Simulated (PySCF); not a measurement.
# NH3: NMR shifts at several levels of theory

Aim: compute the NMR shifts of NH3 (`N`) at several levels, and see how far they spread and what each costs.

Computed with PySCF 2.14.0, with density-fitted response routines of our own, on a single molecule in the gas phase. Atoms are numbered from 0 throughout.

**1. Starting geometry**

4 atoms, charge 0, multiplicity 1; geometry from: GFN2-xTB.

Bonds of the start (Å): N0–H1 1.01, N0–H2 1.01, N0–H3 1.01.

**2. NMR shieldings: X3LYP/6-311+G(2d,p)**

Job settings and geometry (Å):

```
{"job": {"kind": "nmr", "xc": "X3LYP", "basis": "6-311+G(2d,p)", "pop": false}, "charge": 0, "multiplicity": 1}
N      0.005567     0.002694     0.269341
H      0.924501    -0.196064    -0.106804
H     -0.630350    -0.700539    -0.086466
H     -0.289484     0.898682    -0.098925
```

Level: GIAO X3LYP/6-311+G(2d,p) NMR shielding, non-relativistic, gas phase.

On the command line:

```
OMP_NUM_THREADS=1 python probes_run.py task.json out
```

The driver reads the jobs from task.json and runs them one after another.

The program printed:

```text
coarse grid: 2928 points
cycle   1  E = -56.5240695247  dE = -7.906e-02  |g| = 3.986e-01  |ddm| = 1.095e+00
cycle   2  E = -56.4812897484  dE =  4.278e-02  |g| = 5.995e-01  |ddm| = 6.305e-01
cycle   3  E = -56.5592568160  dE = -7.797e-02  |g| = 1.826e-02  |ddm| = 3.848e-01
cycle   4  E = -56.5593259768  dE = -6.916e-05  |g| = 3.768e-03  |ddm| = 1.796e-02
cycle   5  E = -56.5593285268  dE = -2.550e-06  |g| = 3.621e-04  |ddm| = 2.498e-03
final grid: 27112 points
cycle   6  E = -56.5550422243  dE = -8.001e-06  |g| = 4.323e-03  |ddm| = 6.001e-03
cycle   7  E = -56.5550379575  dE =  4.267e-06  |g| = 6.293e-03  |ddm| = 5.028e-03
cycle   8  E = -56.5550458879  dE = -7.930e-06  |g| = 1.296e-04  |ddm| = 3.108e-03
cycle   9  E = -56.5550458914  dE = -3.500e-09  |g| = 2.445e-05  |ddm| = 1.265e-04
cycle  10  E = -56.5550458915  dE = -1.422e-10  |g| = 3.244e-06  |ddm| = 2.676e-05
converged SCF energy = -56.5550458915

GIAO shielding tensors (ppm)
atom      isotropic    diamagn.    paramagn.     s11        s22        s33       span
  0 N      261.050     314.945     -53.895    229.283    276.925    276.943     47.660
  1 H       32.157      31.166       0.991     26.724     27.668     42.078     15.355
  2 H       32.153      31.165       0.988     26.722     27.665     42.074     15.352
  3 H       32.154      31.165       0.989     26.722     27.665     42.075     15.352
```

It took 0.5 s on 1 thread, shared host.

The references, computed at this level on geometries of the same kind, shield at (ppm): 1H TMS 32.13, 15N NH3 261.1. Their shielding less the atom's gives the shift. The references are single molecules in the gas phase, so shifts against H2O, NH3, PH3, H3PO4 or CFCl3 are not on the usual liquid scales and can be off by tens of ppm. Atoms listed in one row are averaged.

```
     atoms             environment  σ (ppm)  δ (ppm)
H1, H2, H3  hydrogen on a nitrogen    32.15    -0.02
        N0  nitrogen bonded to 3 H    261.1      0.0
```

**3. Nuclear shieldings: PW91/6-311+G(2d,p)**

Job settings and geometry (Å):

```
{"job": {"kind": "nmr", "xc": "PW91", "basis": "6-311+G(2d,p)", "pop": false}, "charge": 0, "multiplicity": 1}
N      0.005567     0.002694     0.269341
H      0.924501    -0.196064    -0.106804
H     -0.630350    -0.700539    -0.086466
H     -0.289484     0.898682    -0.098925
```

Method: GIAO PW91/6-311+G(2d,p) NMR shielding, non-relativistic, gas phase.

The program printed:

```text
coarse grid: 2928 points
cycle   1  E = -56.5086408657  dE = -4.998e-02  |g| = 4.882e-01  |ddm| = 1.102e+00
cycle   2  E = -56.3402609192  dE =  1.684e-01  |g| = 9.709e-01  |ddm| = 1.209e+00
cycle   3  E = -56.5613260259  dE = -2.211e-01  |g| = 2.568e-02  |ddm| = 9.610e-01
cycle   4  E = -56.5614961639  dE = -1.701e-04  |g| = 6.756e-03  |ddm| = 2.323e-02
cycle   5  E = -56.5615054655  dE = -9.302e-06  |g| = 8.920e-04  |ddm| = 7.583e-03
final grid: 27112 points
cycle   6  E = -56.5550913123  dE = -1.705e-05  |g| = 6.153e-03  |ddm| = 1.958e-02
cycle   7  E = -56.5550733908  dE =  1.792e-05  |g| = 1.106e-02  |ddm| = 8.377e-03
cycle   8  E = -56.5550983748  dE = -2.498e-05  |g| = 4.943e-04  |ddm| = 6.233e-03
cycle   9  E = -56.5550984274  dE = -5.269e-08  |g| = 5.526e-05  |ddm| = 5.071e-04
cycle  10  E = -56.5550984281  dE = -6.991e-10  |g| = 3.145e-06  |ddm| = 4.565e-05
converged SCF energy = -56.5550984281

GIAO shielding tensors (ppm)
atom      isotropic    diamagn.    paramagn.     s11        s22        s33       span
  0 N      262.280     316.082     -53.802    229.207    278.808    278.825     49.618
  1 H       32.176      31.285       0.891     26.811     27.681     42.036     15.225
  2 H       32.173      31.285       0.888     26.809     27.677     42.032     15.223
  3 H       32.173      31.284       0.889     26.809     27.678     42.033     15.223
```

It took 0.5 s on 1 thread, shared host.

In short: δ N0 0.0, H1 -0.24 ppm (means over like atoms).

**4. Nuclear shieldings: HF/def2-SVP**

Job settings and geometry (Å):

```
{"job": {"kind": "nmr", "xc": "HF", "basis": "def2-SVP", "pop": false}, "charge": 0, "multiplicity": 1}
N      0.005567     0.002694     0.269341
H      0.924501    -0.196064    -0.106804
H     -0.630350    -0.700539    -0.086466
H     -0.289484     0.898682    -0.098925
```

Method: GIAO HF/def2-SVP NMR shielding, non-relativistic, gas phase.

The program printed:

```text
final grid: 27112 points
cycle   1  E = -56.1347663536  dE = -1.517e-01  |g| = 2.346e-01  |ddm| = 1.571e+00
cycle   2  E = -56.1473494529  dE = -1.258e-02  |g| = 7.225e-02  |ddm| = 2.124e-01
cycle   3  E = -56.1485178063  dE = -1.168e-03  |g| = 2.258e-02  |ddm| = 6.224e-02
cycle   4  E = -56.1486652868  dE = -1.475e-04  |g| = 4.734e-03  |ddm| = 1.998e-02
cycle   5  E = -56.1486771314  dE = -1.184e-05  |g| = 1.113e-03  |ddm| = 8.001e-03
cycle   6  E = -56.1486783859  dE = -1.254e-06  |g| = 2.807e-04  |ddm| = 3.571e-03
cycle   7  E = -56.1486784686  dE = -8.270e-08  |g| = 2.745e-05  |ddm| = 1.200e-03
cycle   8  E = -56.1486784691  dE = -5.509e-10  |g| = 4.100e-06  |ddm| = 1.014e-04
converged SCF energy = -56.1486784691

GIAO shielding tensors (ppm)
atom      isotropic    diamagn.    paramagn.     s11        s22        s33       span
  0 N      273.546     307.382     -33.837    243.568    288.523    288.545     44.978
  1 H       31.989      30.949       1.041     26.037     27.058     42.873     16.836
  2 H       31.986      30.948       1.038     26.035     27.054     42.869     16.834
  3 H       31.987      30.948       1.040     26.036     27.055     42.870     16.834
```

It took 0.1 s on 1 thread, shared host.

This run: δ N0 0.0, H1 0.35 ppm (means over like atoms).

**5. Nuclear shieldings: LDA/def2-SVP**

Job settings and geometry (Å):

```
{"job": {"kind": "nmr", "xc": "LDA", "basis": "def2-SVP", "pop": false}, "charge": 0, "multiplicity": 1}
N      0.005567     0.002694     0.269341
H      0.924501    -0.196064    -0.106804
H     -0.630350    -0.700539    -0.086466
H     -0.289484     0.898682    -0.098925
```

Level: GIAO LDA/def2-SVP NMR shielding, non-relativistic, gas phase.

The program printed:

```text
coarse grid: 2928 points
cycle   1  E = -55.9651052039  dE = -4.444e-02  |g| = 4.786e-01  |ddm| = 1.628e+00
cycle   2  E = -55.8692333940  dE =  9.587e-02  |g| = 8.065e-01  |ddm| = 1.003e+00
cycle   3  E = -56.0157986082  dE = -1.466e-01  |g| = 2.493e-02  |ddm| = 6.896e-01
cycle   4  E = -56.0159365666  dE = -1.380e-04  |g| = 4.018e-03  |ddm| = 3.047e-02
cycle   5  E = -56.0159397515  dE = -3.185e-06  |g| = 3.935e-04  |ddm| = 3.500e-03
final grid: 27112 points
cycle   6  E = -56.0241360273  dE = -8.090e-06  |g| = 3.142e-03  |ddm| = 7.218e-03
cycle   7  E = -56.0241319344  dE =  4.093e-06  |g| = 5.423e-03  |ddm| = 6.135e-03
cycle   8  E = -56.0241381568  dE = -6.222e-06  |g| = 7.766e-05  |ddm| = 3.945e-03
cycle   9  E = -56.0241381581  dE = -1.321e-09  |g| = 1.313e-05  |ddm| = 9.029e-05
cycle  10  E = -56.0241381581  dE = -3.882e-11  |g| = 9.349e-07  |ddm| = 1.378e-05
converged SCF energy = -56.0241381581

GIAO shielding tensors (ppm)
atom      isotropic    diamagn.    paramagn.     s11        s22        s33       span
  0 N      276.596     307.179     -30.583    240.402    294.684    294.703     54.301
  1 H       31.808      30.300       1.508     26.058     26.948     42.417     16.359
  2 H       31.805      30.300       1.505     26.057     26.945     42.413     16.356
  3 H       31.806      30.299       1.507     26.058     26.946     42.414     16.357
```

Wall time 0.2 s (1 thread, shared host).

In short: δ N0 0.0, H1 -0.50 ppm (means over like atoms).

**6. Shielding tensors: PBE/def2-SVP**

Job settings and geometry (Å):

```
{"job": {"kind": "nmr", "xc": "PBE", "basis": "def2-SVP", "pop": false}, "charge": 0, "multiplicity": 1}
N      0.005567     0.002694     0.269341
H      0.924501    -0.196064    -0.106804
H     -0.630350    -0.700539    -0.086466
H     -0.289484     0.898682    -0.098925
```

Level: GIAO PBE/def2-SVP NMR shielding, non-relativistic, gas phase.

The program printed:

```text
coarse grid: 2928 points
cycle   1  E = -56.3807442547  dE = -4.543e-02  |g| = 4.681e-01  |ddm| = 1.637e+00
cycle   2  E = -56.2936998990  dE =  8.704e-02  |g| = 7.712e-01  |ddm| = 1.019e+00
cycle   3  E = -56.4293084072  dE = -1.356e-01  |g| = 2.400e-02  |ddm| = 6.976e-01
cycle   4  E = -56.4294377511  dE = -1.293e-04  |g| = 3.579e-03  |ddm| = 2.973e-02
cycle   5  E = -56.4294403153  dE = -2.564e-06  |g| = 4.192e-04  |ddm| = 3.155e-03
final grid: 27112 points
cycle   6  E = -56.4321054654  dE =  4.184e-07  |g| = 8.995e-03  |ddm| = 1.244e-02
cycle   7  E = -56.4320736506  dE =  3.181e-05  |g| = 1.516e-02  |ddm| = 1.810e-02
cycle   8  E = -56.4321228186  dE = -4.917e-05  |g| = 8.128e-05  |ddm| = 1.142e-02
cycle   9  E = -56.4321228200  dE = -1.344e-09  |g| = 1.024e-05  |ddm| = 8.872e-05
cycle  10  E = -56.4321228200  dE = -2.483e-11  |g| = 1.002e-06  |ddm| = 1.152e-05
converged SCF energy = -56.4321228200

GIAO shielding tensors (ppm)
atom      isotropic    diamagn.    paramagn.     s11        s22        s33       span
  0 N      270.325     305.966     -35.640    235.572    287.692    287.713     52.141
  1 H       32.123      30.679       1.443     26.523     27.605     42.239     15.716
  2 H       32.120      30.680       1.440     26.522     27.602     42.235     15.713
  3 H       32.120      30.679       1.442     26.523     27.602     42.236     15.714
```

It took 0.3 s on 1 thread, shared host.

Key values: δ N0 0.0, H1 -0.44 ppm (means over like atoms).

**7. Shielding tensors: BLYP/def2-SVP**

Job settings and geometry (Å):

```
{"job": {"kind": "nmr", "xc": "BLYP", "basis": "def2-SVP", "pop": false}, "charge": 0, "multiplicity": 1}
N      0.005567     0.002694     0.269341
H      0.924501    -0.196064    -0.106804
H     -0.630350    -0.700539    -0.086466
H     -0.289484     0.898682    -0.098925
```

Method: GIAO BLYP/def2-SVP NMR shielding, non-relativistic, gas phase.

The program printed:

```text
coarse grid: 2928 points
cycle   1  E = -56.4211307225  dE = -3.584e-02  |g| = 4.884e-01  |ddm| = 1.650e+00
cycle   2  E = -56.3155548564  dE =  1.056e-01  |g| = 8.291e-01  |ddm| = 1.127e+00
cycle   3  E = -56.4740674399  dE = -1.585e-01  |g| = 2.551e-02  |ddm| = 7.971e-01
cycle   4  E = -56.4742178955  dE = -1.505e-04  |g| = 4.190e-03  |ddm| = 3.424e-02
cycle   5  E = -56.4742214110  dE = -3.515e-06  |g| = 4.360e-04  |ddm| = 3.686e-03
final grid: 27112 points
cycle   6  E = -56.4781699916  dE = -4.777e-06  |g| = 6.066e-03  |ddm| = 9.984e-03
cycle   7  E = -56.4781540359  dE =  1.596e-05  |g| = 1.056e-02  |ddm| = 1.268e-02
cycle   8  E = -56.4781779390  dE = -2.390e-05  |g| = 5.159e-05  |ddm| = 8.093e-03
cycle   9  E = -56.4781779396  dE = -6.082e-10  |g| = 1.092e-05  |ddm| = 6.871e-05
converged SCF energy = -56.4781779396

GIAO shielding tensors (ppm)
atom      isotropic    diamagn.    paramagn.     s11        s22        s33       span
  0 N      267.956     304.928     -36.972    232.204    285.821    285.842     53.639
  1 H       32.183      30.649       1.535     26.656     27.798     42.096     15.439
  2 H       32.180      30.649       1.532     26.655     27.795     42.091     15.436
  3 H       32.181      30.648       1.533     26.656     27.795     42.092     15.437
```

Wall time 0.3 s (1 thread, shared host).

Key values: δ N0 0.0, H1 -0.38 ppm (means over like atoms).

(Part 1 of 2 ends here.)
